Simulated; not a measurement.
Molecular dynamics of FH$_{7}$NSi, charge +1

input.yaml

```yaml
crystal:
  periodic: [false, false, false]
  atoms:
    - { symbol: "N", position_ang: [0.11179, 0.04257, -2.107327] }
    - { symbol: H, position_ang: [1.036278, -0.284489, -2.411087] }
    - { symbol: H, position_ang: [-0.031318, 1.003023, -2.440336] }
    - { symbol: H, position_ang: [0.053781, 0.017939, -1.055434] }
    - { symbol: H, position_ang: [-0.610723, -0.565226, -2.510317] }
    - { symbol: Si, position_ang: [-0.11826, -0.044406, 2.207835] }
    - { symbol: F, position_ang: [-0.009712, -0.006684, 0.526911] }
    - { symbol: H, position_ang: [0.789814, 1.027934, 2.68161] }
    - { symbol: H, position_ang: [0.324746, -1.404434, 2.596219] }
    - { symbol: H, position_ang: [-1.546495, 0.213772, 2.511926] }
total_charge: 1
basis:
  gaussian: { orbitals: def2-SVP }
hamiltonian:
  xc: pbe0
  dispersion: d4
md:
  timestep: 0.5
  n_steps: 150
  ensemble: nve
  temperature: 300.0
  initial_velocities: maxwell_boltzmann
  seed: 85456
  masses: [{ species: H, mass: 3.016 }]
scf:
  lower_state_search: "off"
```

Run as:

```bash
$ dft run input.yaml --threads 1 --pin off --max-ram 2048MiB --backend cpu --events-out ev --progress --plain --runs-dir out
```

It starts from a relaxed structure.

Output, in part (one step line in 2, the closing report, with atoms numbered from 0):

```
md step     0: t =     0.00 fs  T =   300.0 K  F+E_penalty+E_count = -12179.88014975 eV  E_kin = 0.310224 eV  conserved = -12179.56992576 eV  (13 SCF iters)
md step     2: t =     1.00 fs  T =   290.1 K  F+E_penalty+E_count = -12179.86988767 eV  E_kin = 0.300017 eV  conserved = -12179.56987069 eV  (18 SCF iters)
md step     4: t =     2.00 fs  T =   263.8 K  F+E_penalty+E_count = -12179.84255827 eV  E_kin = 0.272827 eV  conserved = -12179.56973102 eV  (18 SCF iters)
md step     6: t =     3.00 fs  T =   229.3 K  F+E_penalty+E_count = -12179.80672473 eV  E_kin = 0.237144 eV  conserved = -12179.56958054 eV  (13 SCF iters)
md step     8: t =     4.00 fs  T =   195.6 K  F+E_penalty+E_count = -12179.77170581 eV  E_kin = 0.202219 eV  conserved = -12179.56948638 eV  (13 SCF iters)
md step    10: t =     5.00 fs  T =   168.2 K  F+E_penalty+E_count = -12179.74343426 eV  E_kin = 0.173963 eV  conserved = -12179.56947115 eV  (13 SCF iters)
md step    12: t =     6.00 fs  T =   148.5 K  F+E_penalty+E_count = -12179.72302177 eV  E_kin = 0.153514 eV  conserved = -12179.56950821 eV  (12 SCF iters)
md step    14: t =     7.00 fs  T =   134.2 K  F+E_penalty+E_count = -12179.70829532 eV  E_kin = 0.138744 eV  conserved = -12179.56955151 eV  (13 SCF iters)
md step    16: t =     8.00 fs  T =   122.8 K  F+E_penalty+E_count = -12179.69660083 eV  E_kin = 0.127034 eV  conserved = -12179.56956640 eV  (13 SCF iters)
md step    18: t =     9.00 fs  T =   113.6 K  F+E_penalty+E_count = -12179.68701310 eV  E_kin = 0.117471 eV  conserved = -12179.56954198 eV  (13 SCF iters)
md step    20: t =    10.00 fs  T =   107.9 K  F+E_penalty+E_count = -12179.68102756 eV  E_kin = 0.111533 eV  conserved = -12179.56949432 eV  (13 SCF iters)
md step    22: t =    11.00 fs  T =   108.4 K  F+E_penalty+E_count = -12179.68153489 eV  E_kin = 0.112074 eV  conserved = -12179.56946058 eV  (13 SCF iters)
md step    24: t =    12.00 fs  T =   117.0 K  F+E_penalty+E_count = -12179.69048382 eV  E_kin = 0.121003 eV  conserved = -12179.56948059 eV  (13 SCF iters)
md step    26: t =    13.00 fs  T =   132.5 K  F+E_penalty+E_count = -12179.70657918 eV  E_kin = 0.137018 eV  conserved = -12179.56956070 eV  (13 SCF iters)
md step    28: t =    14.00 fs  T =   150.2 K  F+E_penalty+E_count = -12179.72494719 eV  E_kin = 0.155286 eV  conserved = -12179.56966089 eV  (13 SCF iters)
md step    30: t =    15.00 fs  T =   164.3 K  F+E_penalty+E_count = -12179.73957047 eV  E_kin = 0.169852 eV  conserved = -12179.56971885 eV  (12 SCF iters)
md step    32: t =    16.00 fs  T =   171.5 K  F+E_penalty+E_count = -12179.74700521 eV  E_kin = 0.177307 eV  conserved = -12179.56969794 eV  (13 SCF iters)
md step    34: t =    17.00 fs  T =   173.0 K  F+E_penalty+E_count = -12179.74854331 eV  E_kin = 0.178925 eV  conserved = -12179.56961790 eV  (13 SCF iters)
md step    36: t =    18.00 fs  T =   173.5 K  F+E_penalty+E_count = -12179.74895728 eV  E_kin = 0.179413 eV  conserved = -12179.56954472 eV  (13 SCF iters)
md step    38: t =    19.00 fs  T =   177.0 K  F+E_penalty+E_count = -12179.75261086 eV  E_kin = 0.183074 eV  conserved = -12179.56953664 eV  (13 SCF iters)
md step    40: t =    20.00 fs  T =   184.1 K  F+E_penalty+E_count = -12179.75999435 eV  E_kin = 0.190396 eV  conserved = -12179.56959858 eV  (13 SCF iters)
md step    42: t =    21.00 fs  T =   191.2 K  F+E_penalty+E_count = -12179.76737491 eV  E_kin = 0.197690 eV  conserved = -12179.56968445 eV  (13 SCF iters)
md step    44: t =    22.00 fs  T =   193.2 K  F+E_penalty+E_count = -12179.76947977 eV  E_kin = 0.199740 eV  conserved = -12179.56973940 eV  (13 SCF iters)
md step    46: t =    23.00 fs  T =   186.8 K  F+E_penalty+E_count = -12179.76289309 eV  E_kin = 0.193162 eV  conserved = -12179.56973142 eV  (14 SCF iters)
md step    48: t =    24.00 fs  T =   172.5 K  F+E_penalty+E_count = -12179.74808379 eV  E_kin = 0.178422 eV  conserved = -12179.56966142 eV  (13 SCF iters)
md step    50: t =    25.00 fs  T =   154.6 K  F+E_penalty+E_count = -12179.72938211 eV  E_kin = 0.159823 eV  conserved = -12179.56955868 eV  (13 SCF iters)
md step    52: t =    26.00 fs  T =   138.9 K  F+E_penalty+E_count = -12179.71313376 eV  E_kin = 0.143663 eV  conserved = -12179.56947086 eV  (13 SCF iters)
md step    54: t =    27.00 fs  T =   130.8 K  F+E_penalty+E_count = -12179.70473278 eV  E_kin = 0.135290 eV  conserved = -12179.56944303 eV  (13 SCF iters)
md step    56: t =    28.00 fs  T =   131.9 K  F+E_penalty+E_count = -12179.70592230 eV  E_kin = 0.136436 eV  conserved = -12179.56948635 eV  (13 SCF iters)
md step    58: t =    29.00 fs  T =   139.8 K  F+E_penalty+E_count = -12179.71413802 eV  E_kin = 0.144572 eV  conserved = -12179.56956633 eV  (13 SCF iters)
md step    60: t =    30.00 fs  T =   149.9 K  F+E_penalty+E_count = -12179.72464599 eV  E_kin = 0.155023 eV  conserved = -12179.56962272 eV  (13 SCF iters)
md step    62: t =    31.00 fs  T =   159.1 K  F+E_penalty+E_count = -12179.73414333 eV  E_kin = 0.164528 eV  conserved = -12179.56961574 eV  (13 SCF iters)
md step    64: t =    32.00 fs  T =   167.8 K  F+E_penalty+E_count = -12179.74305719 eV  E_kin = 0.173494 eV  conserved = -12179.56956314 eV  (14 SCF iters)
md step    66: t =    33.00 fs  T =   178.8 K  F+E_penalty+E_count = -12179.75442335 eV  E_kin = 0.184892 eV  conserved = -12179.56953173 eV  (13 SCF iters)
md step    68: t =    34.00 fs  T =   193.8 K  F+E_penalty+E_count = -12179.76993582 eV  E_kin = 0.200357 eV  conserved = -12179.56957926 eV  (13 SCF iters)
md step    70: t =    35.00 fs  T =   209.8 K  F+E_penalty+E_count = -12179.78660935 eV  E_kin = 0.216914 eV  conserved = -12179.56969542 eV  (14 SCF iters)
md step    72: t =    36.00 fs  T =   220.0 K  F+E_penalty+E_count = -12179.79735440 eV  E_kin = 0.227544 eV  conserved = -12179.56981065 eV  (14 SCF iters)
md step    74: t =    37.00 fs  T =   217.8 K  F+E_penalty+E_count = -12179.79512352 eV  E_kin = 0.225271 eV  conserved = -12179.56985288 eV  (14 SCF iters)
md step    76: t =    38.00 fs  T =   200.6 K  F+E_penalty+E_count = -12179.77724614 eV  E_kin = 0.207450 eV  conserved = -12179.56979625 eV  (14 SCF iters)
md step    78: t =    39.00 fs  T =   171.6 K  F+E_penalty+E_count = -12179.74711449 eV  E_kin = 0.177449 eV  conserved = -12179.56966528 eV  (14 SCF iters)
md step    80: t =    40.00 fs  T =   138.6 K  F+E_penalty+E_count = -12179.71279718 eV  E_kin = 0.143284 eV  conserved = -12179.56951305 eV  (14 SCF iters)
md step    82: t =    41.00 fs  T =   110.5 K  F+E_penalty+E_count = -12179.68368225 eV  E_kin = 0.114280 eV  conserved = -12179.56940196 eV  (13 SCF iters)
md step    84: t =    42.00 fs  T =    94.0 K  F+E_penalty+E_count = -12179.66662097 eV  E_kin = 0.097244 eV  conserved = -12179.56937695 eV  (13 SCF iters)
md step    86: t =    43.00 fs  T =    90.6 K  F+E_penalty+E_count = -12179.66316852 eV  E_kin = 0.093725 eV  conserved = -12179.56944348 eV  (13 SCF iters)
md step    88: t =    44.00 fs  T =    96.4 K  F+E_penalty+E_count = -12179.66929178 eV  E_kin = 0.099731 eV  conserved = -12179.56956075 eV  (14 SCF iters)
md step    90: t =    45.00 fs  T =   104.7 K  F+E_penalty+E_count = -12179.67793408 eV  E_kin = 0.108276 eV  conserved = -12179.56965808 eV  (14 SCF iters)
md step    92: t =    46.00 fs  T =   109.9 K  F+E_penalty+E_count = -12179.68330114 eV  E_kin = 0.113625 eV  conserved = -12179.56967614 eV  (14 SCF iters)
md step    94: t =    47.00 fs  T =   111.0 K  F+E_penalty+E_count = -12179.68443854 eV  E_kin = 0.114831 eV  conserved = -12179.56960726 eV  (14 SCF iters)
md step    96: t =    48.00 fs  T =   112.2 K  F+E_penalty+E_count = -12179.68553513 eV  E_kin = 0.116022 eV  conserved = -12179.56951267 eV  (13 SCF iters)
md step    98: t =    49.00 fs  T =   118.7 K  F+E_penalty+E_count = -12179.69219812 eV  E_kin = 0.122719 eV  conserved = -12179.56947929 eV  (13 SCF iters)
md step   100: t =    50.00 fs  T =   132.3 K  F+E_penalty+E_count = -12179.70636979 eV  E_kin = 0.136829 eV  conserved = -12179.56954113 eV  (13 SCF iters)
md step   102: t =    51.00 fs  T =   149.6 K  F+E_penalty+E_count = -12179.72432554 eV  E_kin = 0.154675 eV  conserved = -12179.56965094 eV  (13 SCF iters)
md step   104: t =    52.00 fs  T =   164.1 K  F+E_penalty+E_count = -12179.73943031 eV  E_kin = 0.169702 eV  conserved = -12179.56972808 eV  (14 SCF iters)
md step   106: t =    53.00 fs  T =   171.3 K  F+E_penalty+E_count = -12179.74687011 eV  E_kin = 0.177142 eV  conserved = -12179.56972785 eV  (14 SCF iters)
md step   108: t =    54.00 fs  T =   171.0 K  F+E_penalty+E_count = -12179.74646901 eV  E_kin = 0.176807 eV  conserved = -12179.56966160 eV  (13 SCF iters)
md step   110: t =    55.00 fs  T =   166.9 K  F+E_penalty+E_count = -12179.74211762 eV  E_kin = 0.172539 eV  conserved = -12179.56957846 eV  (13 SCF iters)
md step   112: t =    56.00 fs  T =   163.7 K  F+E_penalty+E_count = -12179.73882746 eV  E_kin = 0.169296 eV  conserved = -12179.56953167 eV  (13 SCF iters)
md step   114: t =    57.00 fs  T =   164.3 K  F+E_penalty+E_count = -12179.73945149 eV  E_kin = 0.169902 eV  conserved = -12179.56954908 eV  (13 SCF iters)
md step   116: t =    58.00 fs  T =   167.6 K  F+E_penalty+E_count = -12179.74294959 eV  E_kin = 0.173331 eV  conserved = -12179.56961872 eV  (13 SCF iters)
md step   118: t =    59.00 fs  T =   169.6 K  F+E_penalty+E_count = -12179.74507887 eV  E_kin = 0.175380 eV  conserved = -12179.56969889 eV  (13 SCF iters)
md step   120: t =    60.00 fs  T =   165.6 K  F+E_penalty+E_count = -12179.74100468 eV  E_kin = 0.171266 eV  conserved = -12179.56973882 eV  (13 SCF iters)
md step   122: t =    61.00 fs  T =   153.5 K  F+E_penalty+E_count = -12179.72841582 eV  E_kin = 0.158710 eV  conserved = -12179.56970551 eV  (14 SCF iters)
md step   124: t =    62.00 fs  T =   135.3 K  F+E_penalty+E_count = -12179.70951711 eV  E_kin = 0.139912 eV  conserved = -12179.56960465 eV  (13 SCF iters)
md step   126: t =    63.00 fs  T =   117.1 K  F+E_penalty+E_count = -12179.69057643 eV  E_kin = 0.121088 eV  conserved = -12179.56948840 eV  (13 SCF iters)
md step   128: t =    64.00 fs  T =   105.7 K  F+E_penalty+E_count = -12179.67872953 eV  E_kin = 0.109303 eV  conserved = -12179.56942620 eV  (13 SCF iters)
md step   130: t =    65.00 fs  T =   104.8 K  F+E_penalty+E_count = -12179.67777953 eV  E_kin = 0.108326 eV  conserved = -12179.56945362 eV  (13 SCF iters)
md step   132: t =    66.00 fs  T =   112.8 K  F+E_penalty+E_count = -12179.68613579 eV  E_kin = 0.116595 eV  conserved = -12179.56954031 eV  (13 SCF iters)
md step   134: t =    67.00 fs  T =   124.7 K  F+E_penalty+E_count = -12179.69857112 eV  E_kin = 0.128950 eV  conserved = -12179.56962128 eV  (13 SCF iters)
md step   136: t =    68.00 fs  T =   135.8 K  F+E_penalty+E_count = -12179.71006144 eV  E_kin = 0.140409 eV  conserved = -12179.56965283 eV  (13 SCF iters)
md step   138: t =    69.00 fs  T =   143.9 K  F+E_penalty+E_count = -12179.71846477 eV  E_kin = 0.148827 eV  conserved = -12179.56963808 eV  (13 SCF iters)
md step   140: t =    70.00 fs  T =   149.7 K  F+E_penalty+E_count = -12179.72441860 eV  E_kin = 0.154805 eV  conserved = -12179.56961354 eV  (13 SCF iters)
md step   142: t =    71.00 fs  T =   154.4 K  F+E_penalty+E_count = -12179.72927186 eV  E_kin = 0.159659 eV  conserved = -12179.56961244 eV  (13 SCF iters)
md step   144: t =    72.00 fs  T =   158.0 K  F+E_penalty+E_count = -12179.73305998 eV  E_kin = 0.163419 eV  conserved = -12179.56964089 eV  (13 SCF iters)
md step   146: t =    73.00 fs  T =   159.0 K  F+E_penalty+E_count = -12179.73407937 eV  E_kin = 0.164403 eV  conserved = -12179.56967625 eV  (13 SCF iters)
md step   148: t =    74.00 fs  T =   155.2 K  F+E_penalty+E_count = -12179.73020688 eV  E_kin = 0.160521 eV  conserved = -12179.56968619 eV  (14 SCF iters)
md step   150: t =    75.00 fs  T =   146.2 K  F+E_penalty+E_count = -12179.72085066 eV  E_kin = 0.151199 eV  conserved = -12179.56965125 eV  (14 SCF iters)
Total energy: -12179.72087821 eV, -447.5964865631 hartree
Atom 0 at     0.020138     0.018302    -2.068730 Å, force    -0.146584    -0.260995     0.040425 eV/Å
Atom 1 at     0.920112    -0.476959    -2.184435 Å, force     0.034252     0.583967     0.151701 eV/Å
Atom 2 at    -0.016530     0.894399    -2.625553 Å, force     0.099589    -0.550029     0.175750 eV/Å
Atom 3 at    -0.137260     0.222901    -1.030547 Å, force     0.316384    -0.295324    -0.400583 eV/Å
Atom 4 at    -0.666440    -0.671019    -2.415468 Å, force    -0.199734     0.487365     0.105928 eV/Å
Atom 5 at    -0.162281    -0.104224     2.196560 Å, force     0.858141     1.455260    -1.032430 eV/Å
Atom 6 at     0.209195     0.148771     0.536225 Å, force    -0.261931    -0.187260     0.455975 eV/Å
Atom 7 at     0.651341     0.994773     2.846292 Å, force    -0.322509    -0.548606     0.001792 eV/Å
Atom 8 at     0.322667    -1.459984     2.430416 Å, force    -0.074734    -0.439005     0.266711 eV/Å
Atom 9 at    -1.601169     0.194891     2.218949 Å, force    -0.302876    -0.245372     0.234731 eV/Å
Dipole moment:    -0.081690    -0.124220    -1.675273 e Å
```

All steps were run. The conserved energy stayed within 0.055 meV per atom of its start (net change 0.028 meV per atom), so the integration is sound. The temperature averaged 0.47 of the 300 K drawn at the start: a run that starts near a minimum puts about half its kinetic energy into the potential. A run of 0.075 ps of so small a system gives no equilibrium averages. Limits of this set-up: the dipole of an ion depends on the origin.

The same pairs are bonded in the first frame and the last. Pairs count as bonded within 1.25 times the sum of covalent radii (0.12 Å more for H–H).

Last frame:

```xyz
10
Properties=species:S:1:pos:R:3
N 0.020 0.018 -2.069
H 0.920 -0.477 -2.184
H -0.017 0.894 -2.626
H -0.137 0.223 -1.030
H -0.666 -0.671 -2.416
Si -0.162 -0.104 2.197
F 0.209 0.149 0.536
H 0.651 0.995 2.846
H 0.323 -1.460 2.430
H -1.601 0.195 2.219
```

The run took 3.3 min on 1 thread of Arm Neoverse V2, with other jobs on the host, peak memory 0.13 GiB.
